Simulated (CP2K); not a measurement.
# PBE/DZVP-MOLOPT-SR-GTH (core potential) run of BNH6 (SMILES [BH3-][NH3+])

What is the vertical singlet–triplet gap of BNH6 at PBE/DZVP-MOLOPT-SR-GTH (core potential)? 

Program for the calculation: CP2K 2026.2.

2 further runs of the same task are left out: 2 set aside as unsound or not needed.

## 1. The structure to begin with

BNH6: 8 atoms, total charge 0, spin state singlet. SMILES: `[BH3-][NH3+]`. The shape is that of a PBE0-D4/def2-TZVP optimisation.

Bond lengths: B1–N2 1.639 Å, B1–H3 1.212 Å, B1–H4 1.212 Å, B1–H5 1.212 Å, N2–H6 1.015 Å, N2–H7 1.015 Å, N2–H8 1.015 Å. Some angles: B1–N2–H6 110.9°, B1–N2–H7 110.9°, B1–N2–H8 110.9°, N2–B1–H3 105.3°, N2–B1–H4 105.3°, N2–B1–H5 105.3°, H6–N2–H7 108.0°, H6–N2–H8 108.0°, H7–N2–H8 108.0°, H3–B1–H4 113.3°.

## 2. A single-point energy at PBE/DZVP-MOLOPT-SR-GTH (core potential)

job.inp reads:

```
&GLOBAL
    PROJECT_NAME job
    RUN_TYPE ENERGY
    PRINT_LEVEL MEDIUM
&END

&FORCE_EVAL
    METHOD Quickstep
    &DFT
        BASIS_SET_FILE_NAME BASIS_MOLOPT
        POTENTIAL_FILE_NAME GTH_POTENTIALS
        CHARGE 0
        MULTIPLICITY 1
        &QS
            METHOD GPW
            EPS_DEFAULT 1.0E-10
        &END
        &MGRID
            CUTOFF 400
            REL_CUTOFF 50
            NGRIDS 4
        &END
        &POISSON
            PERIODIC NONE
            POISSON_SOLVER MULTIPOLE
        &END
        &SCF
            SCF_GUESS ATOMIC
            EPS_SCF 1.0E-06
            MAX_SCF 50
            &OT ON
                MINIMIZER DIIS
                PRECONDITIONER FULL_ALL
            &END
            &OUTER_SCF
                EPS_SCF 1.0E-06
                MAX_SCF 10
            &END
        &END
        &XC
            &XC_FUNCTIONAL PBE
            &END
        &END
        &PRINT
            &MOMENTS
                PERIODIC F
                REFERENCE COM
                MAX_MOMENT 1
            &END
            &MO_CUBES
                NLUMO 3
                NHOMO -1
                WRITE_CUBE F
            &END
            &HIRSHFELD OFF
            &END
        &END
    &END
    &SUBSYS
        &CELL
            ABC [angstrom] 9.5 9.1 9.9
            PERIODIC NONE
        &END
        &COORD
            B     -0.191300     0.250800    -0.775400
            N      0.206500    -0.255100     0.731700
            H     -0.078200    -0.728400    -1.481000
            H     -1.332600     0.649700    -0.687200
            H      0.604400     1.126600    -1.038400
            H      0.140800     0.507000     1.398700
            H      1.156600    -0.611300     0.755300
            H     -0.414000    -0.996500     1.040500
        &END
        &TOPOLOGY
            &CENTER_COORDINATES
            &END
        &END
        &KIND B
            BASIS_SET DZVP-MOLOPT-SR-GTH-q3
            POTENTIAL GTH-PBE-q3
        &END
        &KIND N
            BASIS_SET DZVP-MOLOPT-SR-GTH-q5
            POTENTIAL GTH-PBE-q5
        &END
        &KIND H
            BASIS_SET DZVP-MOLOPT-SR-GTH-q1
            POTENTIAL GTH-PBE-q1
        &END
    &END
&END
```

Run with:

```
$ OMP_NUM_THREADS=1 cp2k.psmp -i job.inp > job.out 2>&1
```

The log of the run:

```text
CP2K| version string:                                       CP2K version 2026.2
[...]
 GLOBAL| Method name                                                        CP2K
[...]
 GLOBAL| Run type                                                         ENERGY
[...]
 DFT| Spin restricted Kohn-Sham (RKS) calculation                            RKS
 DFT| Multiplicity                                                             1
[...]
 DFT| Charge                                                                   0
[...]
 FUNCTIONAL| PBE:
 QS| Method:                                                                 GPW
[...]
 QS| Density cutoff [a.u.]:                                                200.0
[...]
 QS| Relative density cutoff [a.u.]:                                        25.0
[...]
                             - Atoms:                                          8
[...]
                             - Spherical basis functions:                     56
[...]
 Number of electrons:                                                         14
[...]
     1 OT DIIS     0.15E+00    1.0     0.21101576       -14.5273487022 -1.45E+01
[...]
    25 OT DIIS     0.15E+00    1.1     0.00000072       -16.3334207817 -1.31E-11
  *** SCF run converged in    25 steps ***
[...]
  Overlap energy of the core charge distribution:               0.00000342924756
  Self energy of the core charge distribution:                -39.37290157665677
  Core Hamiltonian energy:                                     12.50251461958627
  Hartree energy:                                              16.31539566997294
  Exchange-correlation energy:                                 -5.77843292387671
  Total energy:                                               -16.33342078172671
[...]
                     Mulliken Population Analysis
 #  Atom  Element  Kind  Atomic population                           Net charge
       1     B        1          3.651659                             -0.651659
       2     N        2          5.022011                             -0.022011
       3     H        3          0.919973                              0.080027
       4     H        3          0.920074                              0.079926
       5     H        3          0.920070                              0.079930
       6     H        3          0.855398                              0.144602
       7     H        3          0.855419                              0.144581
       8     H        3          0.855396                              0.144604
 # Total charge                             14.000000                 -0.000000
[...]
  Dipole moment [Debye]
    X=  0.1283989E+01 Y= -0.1635823E+01 Z=  0.4860339E+01  Total=      5.2865336
[...]
 HOMO - LUMO gap [eV] :    7.284282
 ENERGY| Total FORCE_EVAL ( QS ) energy [hartree]            -16.333420781726709
[...]
```

Run time: 30 s. Hardware: 1 thread of Intel Xeon Platinum 8488C (Sapphire Rapids), shared host; peak memory 0.77 GiB.

## 3. The triplet at the same level

calc.inp reads:

```
&GLOBAL
    PROJECT calc
    RUN_TYPE ENERGY
    PRINT_LEVEL MEDIUM
&END GLOBAL

&FORCE_EVAL
    METHOD QUICKSTEP
    &DFT
        BASIS_SET_FILE_NAME BASIS_MOLOPT
        POTENTIAL_FILE_NAME GTH_POTENTIALS
        MULTIPLICITY 3
        UKS T
        &QS
            METHOD GPW
            EPS_DEFAULT 1.0E-10
        &END QS
        &MGRID
            CUTOFF 400
            REL_CUTOFF 50
            NGRIDS 4
        &END MGRID
        &POISSON
            PERIODIC NONE
            POISSON_SOLVER MULTIPOLE
        &END POISSON
        &SCF
            SCF_GUESS ATOMIC
            EPS_SCF 1.0E-06
            MAX_SCF 40
            &OT
                MINIMIZER DIIS
                PRECONDITIONER FULL_ALL
            &END OT
            &OUTER_SCF
                EPS_SCF 1.0E-06
                MAX_SCF 10
            &END OUTER_SCF
        &END SCF
        &XC
            &XC_FUNCTIONAL PBE
            &END XC_FUNCTIONAL
        &END XC
        &PRINT
            &MOMENTS
                PERIODIC F
                REFERENCE COM
                MAX_MOMENT 1
            &END MOMENTS
            &MO_CUBES
                NLUMO 3
                NHOMO -1
                WRITE_CUBE F
            &END MO_CUBES
            &HIRSHFELD OFF
            &END HIRSHFELD
        &END PRINT
    &END DFT
    &SUBSYS
        &CELL
            ABC 9.5 9.1 9.9
            PERIODIC NONE
        &END CELL
        &COORD
            SCALED T
            B    0.48912632   0.52041209   0.42583333
            N    0.53100000   0.46481868   0.57806566
            H    0.50103158   0.41280769   0.35456061
            H    0.36898947   0.56424725   0.43474242
            H    0.57288421   0.61665385   0.39926768
            H    0.52408421   0.54856593   0.64543939
            H    0.63101053   0.42567582   0.58044949
            H    0.46568421   0.38334615   0.60925758
        &END COORD
        &KIND B
            BASIS_SET DZVP-MOLOPT-SR-GTH-q3
            POTENTIAL GTH-PBE-q3
        &END KIND
        &KIND N
            BASIS_SET DZVP-MOLOPT-SR-GTH-q5
            POTENTIAL GTH-PBE-q5
        &END KIND
        &KIND H
            BASIS_SET DZVP-MOLOPT-SR-GTH-q1
            POTENTIAL GTH-PBE-q1
        &END KIND
    &END SUBSYS
&END FORCE_EVAL
```

Run with:

```
$ OMP_NUM_THREADS=1 cp2k.psmp -i calc.inp > calc.out 2>&1
```

The log of the run, cut to the lines that bear on the results:

```text
CP2K| version string:                                       CP2K version 2026.2
[...]
 GLOBAL| Method name                                                        CP2K
[...]
 GLOBAL| Run type                                                         ENERGY
[...]
 DFT| Spin unrestricted (spin-polarized) Kohn-Sham calculation               UKS
 DFT| Multiplicity                                                             3
[...]
 DFT| Charge                                                                   0
[...]
 FUNCTIONAL| PBE:
 QS| Method:                                                                 GPW
[...]
 QS| Density cutoff [a.u.]:                                                200.0
[...]
 QS| Relative density cutoff [a.u.]:                                        25.0
[...]
                             - Atoms:                                          8
[...]
                             - Spherical basis functions:                     56
[...]
 Number of electrons:                                                          8
[...]
     1 OT DIIS     0.15E+00    1.9     0.12086848       -14.2010367051 -1.42E+01
[...]
    35 OT DIIS     0.15E+00    2.1     0.00000097       -16.0440339471 -2.37E-10
  *** SCF run converged in    35 steps ***
[...]
  Overlap energy of the core charge distribution:               0.00000342924731
  Self energy of the core charge distribution:                -39.37290157665677
  Core Hamiltonian energy:                                     12.57599562528990
  Hartree energy:                                              16.44872248401732
  Exchange-correlation energy:                                 -5.69585390900941
  Total energy:                                               -16.04403394711163
[...]
                     Mulliken Population Analysis
 #  Atom  Element  Kind  Atomic population (alpha,beta) Net charge  Spin moment
       1     B        1         2.395051     1.311638    -0.706690     1.083413
       2     N        2         2.573338     2.479890    -0.053228     0.093449
       3     H        3         0.519533     0.376540     0.103927     0.142993
       4     H        3         0.518785     0.377755     0.103459     0.141030
[...]
  Dipole moment [Debye]
    X=  0.7545737E+00 Y= -0.2403526E+00 Z=  0.1623215E+01  Total=      1.8060942
[...]
 HOMO - LUMO gap [eV] :    0.132207
 ENERGY| Total FORCE_EVAL ( QS ) energy [hartree]            -16.044033947111632
[...]
```

Run time: 79 s. Hardware: 1 thread of Intel Xeon Platinum 8488C (Sapphire Rapids), shared host; peak memory 0.96 GiB.

## 4. Summary of results

At PBE/DZVP-MOLOPT-SR-GTH (core potential):

| quantity | value |
| --- | --- |
| singlet: total energy | -16.33342 Eh |
| singlet: dipole moment | 5.29 D |
| singlet: HOMO energy | -6.25 eV |
| singlet: LUMO energy | 1.03 eV |
| singlet: HOMO–LUMO gap | 7.28 eV |
| triplet: total energy | -16.04403 Eh |
| triplet: dipole moment | 1.81 D |
| triplet: HOMO energy (highest over α and β) | 0.46 eV |
| triplet: ⟨S²⟩ | 2.003 |
| vertical energy of the triplet above the singlet | 7.875 eV |

What this shows: At this shape the triplet lies 7.87 eV (182 kcal/mol) above the singlet.
